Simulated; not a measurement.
Molecule: CN, net charge 0, doublet state. SMILES: [C-]#[N+]
Coordinates optimised at B3LYP-D3(BJ)/def2-TZVP:
```xyz
2

C      0.0000     0.0000    -0.6258
N      0.0000     0.0000     0.5364
```
Charge 0, spin multiplicity 2.

Parts of the frozen-core correlation energy in cc-pVDZ (hartree). Frozen orbitals: 2; correlated occupied orbitals by spin: 5 and 4; virtual: 21 and 22. UHF or UKS for open shells. No spin-orbit coupling. No relativistic terms.

| term | value |
|---|---|
| reference (HF) | -92.21304 |
| MP2 opposite-spin | -0.15988 |
| MP2 same-spin | ___ |
| CCSD correlation | ___ |
| (T) | ___ |
| CCSDT minus CCSD(T) | -0.00241 |
| CCSDT(Q) minus CCSD(T) | -0.00436 |
| T1 diagnostic | 0.087 |
| largest doubles amplitude | 0.106 |
| <S^2> of the reference | 1.113 |

Question: Some entries are withheld; supply them.

Answer: 
- MP2 same-spin, value: -0.06418
- CCSD correlation, value: -0.26292
- (T), value: -0.01218
